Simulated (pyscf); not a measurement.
Structures and frequencies: ωB97X-D3(BJ)/def2-SVP in PySCF. MP2 and CC: frozen core, UHF for open shells. ΔMP2 is the change of the MP2 total energy from the triple- to the quadruple-zeta basis.

SMILES: [CH]OCC
```xyz
10

C      2.2845    -0.0702    -0.3915
O      1.3591     0.6237     0.1849
C      0.3749     0.0558     1.0836
C     -0.9790     0.0324     0.4048
H      2.1577    -1.1385    -0.0229
H      0.7167    -0.9550     1.3673
H      0.3715     0.7011     1.9746
H     -1.7451    -0.3374     1.1035
H     -1.2641     1.0433     0.0772
H     -0.9630    -0.6285    -0.4756
```

Q: How much does it cost (ΔH, 298 K, CCSD(T)/def2-TZVPP + ΔMP2(QZVPP)) to split :HC–O–CH₂–CH₃ [singlet] at its C–O bond into •HC=O + •H₂C–CH₃?

A: C–O to •HC=O + •H₂C–CH₃: 0.66 eV. The radicals are drawn with the spin at the cut bond; how far it spreads was not checked. :HC–O–CH₂–CH₃ [singlet] lies 2.73 eV over its isomer H₂C=C(CH₃)–OH (electronic energy, ωB97M-D3(BJ)/def2-TZVP). The carbene is in its cis form here (H and ethyl on the same side of the C–O bond); the bond energy would differ from the trans form. The CCSD(T) − MP2 part came from the unnamed code, without density fitting, on the same reference.
